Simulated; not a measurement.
Results of PBE-D4 (PAW) for 1T (CdI2-type) PtS2.

Rigid layers, with the in-plane lattice constant held at 3.584 Å and not relaxed at this level, are set at different distances:

```csv
run,k mesh,layer repeat (Å),energy against free layers (meV/Å²),gap on the mesh (eV)
1,12×12×8,4.74,-31.24,0.185
2,12×12×8,4.89,-30.44,0.446
3,12×12×8,5.04,-29.04,0.660
4,12×12×6,5.24,-26.66,0.790
5,12×12×6,5.54,-22.56,1.004
6,12×12×6,6.04,-15.89,1.312
7,12×12×6,7.04,-6.99,1.585
8,12×12×4,9.04,-1.56,1.729
```

The lowest energy of these points lies at a layer repeat of 4.74 Å. This is the short end of the scan, and the layers still attract each other there, so the minimum for these rigid layers lies at a shorter repeat.

Spin–orbit coupling is not included.
